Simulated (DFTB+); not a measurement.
# DFTB1 run of C5H6 (SMILES C#C/C=C\C)

Aim: the energy change on altering one bond length of C5H6 at DFTB1, from 2 runs. 

The results are computed with DFTB+ 25.1.

6 further runs of the same task are left out: 6 set aside as unsound or not needed.

## 1. The system as given

The species is C5H6 (11 atoms), meant as a singlet with charge 0. As SMILES, `C#C/C=C\C`. Geometry: relaxed at GFN2-xTB.

Bond lengths: C1–C2 1.201 Å, C2–C3 1.410 Å, C3–C4 1.333 Å, C4–C5 1.495 Å, C1–H6 1.049 Å, C3–H7 1.083 Å, C4–H8 1.081 Å, C5–H9 1.090 Å, C5–H10 1.090 Å, C5–H11 1.087 Å. Some angles: C1–C2–C3 179.0°, C2–C3–C4 123.2°, C3–C4–C5 123.6°, C2–C1–H6 179.1°, C2–C3–H7 115.6°, C4–C3–H7 121.2°, C3–C4–H8 119.2°, C5–C4–H8 117.1°, C4–C5–H9 110.4°, C4–C5–H10 110.4°.

## 2. Energy and gradient at DFTB1

Input file mol.xyz:

```xyz
11

C     -0.111990     2.143710     1.211040
C      0.260870     1.012630     1.053000
C      0.716970    -0.310910     0.883790
C      0.364780    -1.078160    -0.147380
C     -0.551440    -0.627930    -1.239280
H     -0.453010     3.127000     1.342580
H      1.384690    -0.676920     1.653250
H      0.753760    -2.084580    -0.213920
H     -1.521530    -0.347260    -0.829150
H     -0.146430     0.253810    -1.735950
H     -0.696670    -1.411410    -1.977990
```

Input file dftb_in.hsd:

```
Geometry = xyzFormat {
  <<< "mol.xyz"
}

Hamiltonian = DFTB {
  SCC = No
  SlaterKosterFiles = Type2FileNames {
    Prefix = "slakos/"
    Separator = ""
    Suffix = ".spl"
    LowerCaseTypeName = Yes
  }
  MaxAngularMomentum = {
    C = "p"
    H = "s"
  }
  Filling = Fermi {
    Temperature [K] = 300
  }
}

Analysis = {
  PrintForces = Yes
}

Options = {
  WriteResultsTag = Yes
}

InputVersion = 25.1
```

Command:

```console
$ dftb+ > output.log
```

The program printed:

```text
|  DFTB+ development version (commit: a23bfb2)

Reading input file 'dftb_in.hsd'
Parser version: 14

--------------------------------------------------------------------------------
Reading SK-files:
./slakos/cc.spl
./slakos/ch.spl
./slakos/hh.spl
Done.

Processed input in HSD format written to 'dftb_pin.hsd'

Starting initialization...
--------------------------------------------------------------------------------
OpenMP threads:              1
Chosen random seed:          494150372
Current stacksize:           unlimited
Mode:                        Static calculation
Self consistent charges:     No
Spin polarisation:           No
Nr. of up electrons:            13.000000
Nr. of down electrons:          13.000000
Periodic boundaries:         No
Electronic solver:           Relatively robust
Electronic temperature:              0.950045E-03 H      0.258520E-01 eV
Included shells:             C:  s, p
                             H:  s
Extra options:
                             Mulliken analysis
                             Force calculation
Force type                   original

--------------------------------------------------------------------------------

***  Geometry step: 0

Total Energy:                      -10.7691621123 H         -293.0438 eV
Extrapolated to 0K:                -10.7691621123 H         -293.0438 eV
Total Mermin free energy:          -10.7691621123 H         -293.0438 eV
Force related energy:              -10.7691621123 H         -293.0438 eV

--------------------------------------------------------------------------------
--------------------------------------------------------------------------------
--------------------------------------------------------------------------------
Missing                                +       0.00 (100.0%)       0.00 (100.0%)
Total                                  =       0.00 (100.0%)       0.00 (100.0%)
--------------------------------------------------------------------------------
```

detailed.out:

```text
Fermi distribution function

 Total charge:    -0.00000000

 Atomic gross charges (e)
 Atom           Charge
    1      -0.31711734
    2      -0.04629630
    3      -0.06667807
    4      -0.08402286
    5      -0.22470576
    6       0.22830168
    7       0.12091233
    8       0.10955849
    9       0.09694267
   10       0.09681466
   11       0.08629049

Nr. of electrons (up):     26.00000000
Atom populations (up)
 Atom       Population
    1       4.31711734
    2       4.04629630
    3       4.06667807
    4       4.08402286
    5       4.22470576
    6       0.77169832
    7       0.87908767
    8       0.89044151
    9       0.90305733
   10       0.90318534
   11       0.91370951

l-shell populations (up)
 Atom Sh.   l       Population
    1   1   0       1.28098780
    1   2   1       3.03612954
    2   1   0       1.20136283
    2   2   1       2.84493346
    3   1   0       1.18802534
    3   2   1       2.87865273
    4   1   0       1.23150104
    4   2   1       2.85252182
    5   1   0       1.25905402
    5   2   1       2.96565174
    6   1   0       0.77169832
    7   1   0       0.87908767
    8   1   0       0.89044151
    9   1   0       0.90305733
   10   1   0       0.90318534
   11   1   0       0.91370951

Orbital populations (up)
 Atom Sh.   l   m       Population  Label
    1   1   0   0       1.28098780  s
    1   2   1  -1       0.95392794  p_y
    1   2   1   0       1.04844585  p_z
    1   2   1   1       1.03375575  p_x
    2   1   0   0       1.20136283  s
    2   2   1  -1       0.89962303  p_y
    2   2   1   0       0.97405088  p_z
    2   2   1   1       0.97125955  p_x
    3   1   0   0       1.18802534  s
    3   2   1  -1       0.89135112  p_y
    3   2   1   0       0.97756496  p_z
    3   2   1   1       1.00973665  p_x
    4   1   0   0       1.23150104  s
    4   2   1  -1       0.96894397  p_y
    4   2   1   0       0.93106225  p_z
    4   2   1   1       0.95251561  p_x
    5   1   0   0       1.25905402  s
    5   2   1  -1       1.00248693  p_y
    5   2   1   0       0.97733745  p_z
    5   2   1   1       0.98582736  p_x
    6   1   0   0       0.77169832  s
    7   1   0   0       0.87908767  s
    8   1   0   0       0.89044151  s
    9   1   0   0       0.90305733  s
   10   1   0   0       0.90318534  s
   11   1   0   0       0.91370951  s

Fermi level:                        -0.1677674617 H           -4.5652 eV
Band energy:                       -11.1742429736 H         -304.0666 eV
TS:                                  0.0000000000 H            0.0000 eV
Band free energy (E-TS):           -11.1742429736 H         -304.0666 eV
Extrapolated E(0K):                -11.1742429736 H         -304.0666 eV
Output electrons (q):     26.0000000000

Energy H0:                         -11.1742429736 H         -304.0666 eV
Total Electronic energy:           -11.1742429736 H         -304.0666 eV
Repulsive energy:                    0.4050808613 H           11.0228 eV
Total energy:                      -10.7691621123 H         -293.0438 eV
Extrapolated to 0:                 -10.7691621123 H         -293.0438 eV
Total Mermin free energy:          -10.7691621123 H         -293.0438 eV
Force related energy:              -10.7691621123 H         -293.0438 eV

Non-constrained calculation

Non-SCC calculation

Total Forces
    1     -0.000306208584      0.001667955682      0.000640290326
    2     -0.001298917186      0.000155076521     -0.001932219310
    3      0.008558086929     -0.005638569564      0.009191909196
    4     -0.012680462179     -0.003825580712     -0.021679082486
    5      0.006513181663     -0.001352486868      0.008987293594
    6     -0.007571813318      0.022433211031      0.003110483946
    7      0.006882761403     -0.005064178717      0.007199929141
    8      0.004617495317     -0.010285594131      0.000306097645
    9     -0.005476887960      0.001124449689      0.000995884315
   10      0.001451299897      0.004096803624     -0.003538497347
   11     -0.000688535982     -0.003311086554     -0.003282089019

Maximal derivative component:        0.224332E-01 au

Dipole moment:   -0.01193819   -0.38074818   -0.25892433 au
Dipole moment:   -0.03034386   -0.96776542   -0.65812006 Debye
```

It took 0.04 s on 1 thread of Intel Xeon 6975P-C (Granite Rapids), shared host.

## 3. The distorted shape

Input file start.gen:

```
11 C
C H
   1  1      0.179060      2.059502      1.087991
   2  1      0.551920      0.928422      0.929951
   3  1      1.008020     -0.395118      0.760741
   4  1      0.655830     -1.162368     -0.270429
   5  1     -0.260390     -0.712138     -1.362329
   6  2     -0.161960      3.042792      1.219531
   7  2      1.675740     -0.761128      1.530201
   8  2      1.044810     -2.168788     -0.336969
   9  2     -1.521530     -0.347260     -0.829150
  10  2      0.144620      0.169602     -1.858999
  11  2     -0.405620     -1.495618     -2.101039
```

Input file dftb_in.hsd:

```
# DFTB1 energy and gradient
Geometry = GenFormat {
  <<< "start.gen"
}
Hamiltonian = DFTB {
  SCC = No
  SlaterKosterFiles = Type2FileNames {
    Prefix = "slakos/"
    Separator = ""
    Suffix = ".spl"
    LowerCaseTypeName = Yes
  }
  MaxAngularMomentum = {
    C = "p"
    H = "s"
  }
  Charge = 0
  Filling = Fermi {
    Temperature [Kelvin] = 300
  }
}
Analysis = {
  PrintForces = Yes
}
Options = {
  WriteResultsTag = Yes
}
InputVersion = 25.1
```

Command:

```console
$ dftb+ > run.log
```

The program printed:

```text
|  DFTB+ development version (commit: a23bfb2)

Reading input file 'dftb_in.hsd'
Parser version: 14

--------------------------------------------------------------------------------
Reading SK-files:
./slakos/cc.spl
./slakos/ch.spl
./slakos/hh.spl
Done.

Processed input in HSD format written to 'dftb_pin.hsd'

Starting initialization...
--------------------------------------------------------------------------------
OpenMP threads:              1
Chosen random seed:          494150418
Current stacksize:           unlimited
Mode:                        Static calculation
Self consistent charges:     No
Spin polarisation:           No
Nr. of up electrons:            13.000000
Nr. of down electrons:          13.000000
Periodic boundaries:         No
Electronic solver:           Relatively robust
Electronic temperature:              0.950045E-03 H      0.258520E-01 eV
Included shells:             C:  s, p
                             H:  s
Extra options:
                             Mulliken analysis
                             Force calculation
Force type                   original

--------------------------------------------------------------------------------

***  Geometry step: 0

Total Energy:                      -10.7356237589 H         -292.1312 eV
Extrapolated to 0K:                -10.7356237589 H         -292.1312 eV
Total Mermin free energy:          -10.7356237589 H         -292.1312 eV
Force related energy:              -10.7356237589 H         -292.1312 eV

--------------------------------------------------------------------------------
--------------------------------------------------------------------------------
--------------------------------------------------------------------------------
Missing                                +       0.00 (100.0%)       0.00 (100.0%)
Total                                  =       0.00 (100.0%)       0.00 (100.0%)
--------------------------------------------------------------------------------
```

detailed.out:

```text
Fermi distribution function

 Total charge:    -0.00000000

 Atomic gross charges (e)
 Atom           Charge
    1      -0.31185317
    2      -0.04677526
    3      -0.05255198
    4      -0.08689210
    5      -0.18203432
    6       0.22830504
    7       0.12088863
    8       0.11197732
    9       0.01965994
   10       0.10422607
   11       0.09504984

Nr. of electrons (up):     26.00000000
Atom populations (up)
 Atom       Population
    1       4.31185317
    2       4.04677526
    3       4.05255198
    4       4.08689210
    5       4.18203432
    6       0.77169496
    7       0.87911137
    8       0.88802268
    9       0.98034006
   10       0.89577393
   11       0.90495016

l-shell populations (up)
 Atom Sh.   l       Population
    1   1   0       1.28098482
    1   2   1       3.03086835
    2   1   0       1.20130450
    2   2   1       2.84547076
    3   1   0       1.18800769
    3   2   1       2.86454430
    4   1   0       1.23041114
    4   2   1       2.85648097
    5   1   0       1.29230588
    5   2   1       2.88972844
    6   1   0       0.77169496
    7   1   0       0.87911137
    8   1   0       0.88802268
    9   1   0       0.98034006
   10   1   0       0.89577393
   11   1   0       0.90495016

Orbital populations (up)
 Atom Sh.   l   m       Population  Label
    1   1   0   0       1.28098482  s
    1   2   1  -1       0.95339905  p_y
    1   2   1   0       1.04763913  p_z
    1   2   1   1       1.02983018  p_x
    2   1   0   0       1.20130450  s
    2   2   1  -1       0.89967823  p_y
    2   2   1   0       0.97410995  p_z
    2   2   1   1       0.97168259  p_x
    3   1   0   0       1.18800769  s
    3   2   1  -1       0.88917346  p_y
    3   2   1   0       0.97442948  p_z
    3   2   1   1       1.00094136  p_x
    4   1   0   0       1.23041114  s
    4   2   1  -1       0.96865586  p_y
    4   2   1   0       0.93328228  p_z
    4   2   1   1       0.95454283  p_x
    5   1   0   0       1.29230588  s
    5   2   1  -1       0.99759720  p_y
    5   2   1   0       0.96523846  p_z
    5   2   1   1       0.92689277  p_x
    6   1   0   0       0.77169496  s
    7   1   0   0       0.87911137  s
    8   1   0   0       0.88802268  s
    9   1   0   0       0.98034006  s
   10   1   0   0       0.89577393  s
   11   1   0   0       0.90495016  s

Fermi level:                        -0.1707034967 H           -4.6451 eV
Band energy:                       -11.1240900032 H         -302.7019 eV
TS:                                  0.0000000000 H            0.0000 eV
Band free energy (E-TS):           -11.1240900032 H         -302.7019 eV
Extrapolated E(0K):                -11.1240900032 H         -302.7019 eV
Output electrons (q):     26.0000000000

Energy H0:                         -11.1240900032 H         -302.7019 eV
Total Electronic energy:           -11.1240900032 H         -302.7019 eV
Repulsive energy:                    0.3884662443 H           10.5707 eV
Total energy:                      -10.7356237589 H         -292.1312 eV
Extrapolated to 0:                 -10.7356237589 H         -292.1312 eV
Total Mermin free energy:          -10.7356237589 H         -292.1312 eV
Force related energy:              -10.7356237589 H         -292.1312 eV

Non-constrained calculation

Non-SCC calculation

Total Forces
    1     -0.000402120916      0.001806363452      0.000626945474
    2     -0.001441371003     -0.000742997501     -0.001804741628
    3      0.009680603365     -0.003871099442      0.010475082725
    4     -0.020438105156     -0.001664649858     -0.025271164035
    5     -0.064236735135      0.018239699054      0.046502047867
    6     -0.007546648292      0.022442950187      0.003098096619
    7      0.007100597372     -0.004964411490      0.007039357266
    8      0.003791247377     -0.010596255912      0.000103264517
    9      0.080988833808     -0.023742396782     -0.035271829145
   10     -0.002387265169      0.007301686100     -0.002293991510
   11     -0.005109036251     -0.004208887808     -0.003203068150

Maximal derivative component:        0.809888E-01 au

Dipole moment:    0.16060009   -0.38887059   -0.25580529 au
Dipole moment:    0.40820473   -0.98841053   -0.65019223 Debye
```

It took 0.04 s on 1 thread of Intel Xeon 6975P-C (Granite Rapids), shared host.

## 4. Summary of results

At DFTB1:

| quantity | value |
| --- | --- |
| first shape: total energy | -10.76916 Eh |
| first shape: dipole moment | 1.17 D |
| first shape: HOMO energy | -6.90 eV |
| first shape: LUMO energy | -2.23 eV |
| first shape: HOMO–LUMO gap | 4.67 eV |
| first shape: largest force on an atom | 1.306 eV/Å |
| distorted shape: total energy | -10.73562 Eh |
| distorted shape: dipole moment | 1.25 D |
| distorted shape: HOMO energy | -6.88 eV |
| distorted shape: LUMO energy | -2.41 eV |
| distorted shape: HOMO–LUMO gap | 4.47 eV |
| distorted shape: largest force on an atom | 4.704 eV/Å |
| energy change with the C5–H9 bond stretched from 1.090 to 1.417 Å | 0.913 eV |

With the C5–H9 bond stretched from 1.090 to 1.417 Å the energy rises by 0.91 eV (21.0 kcal/mol). The first shape isn't relaxed at this level, so the change isn't measured from a minimum. The largest force (first shape) is 1.31 eV/Å: the shape isn't a stationary point for this species at this level. The dipole (first shape) comes from point charges on the atoms alone, without atomic dipoles, so it is partial. The dipole (distorted shape) comes from point charges on the atoms alone, without atomic dipoles, so it is partial.
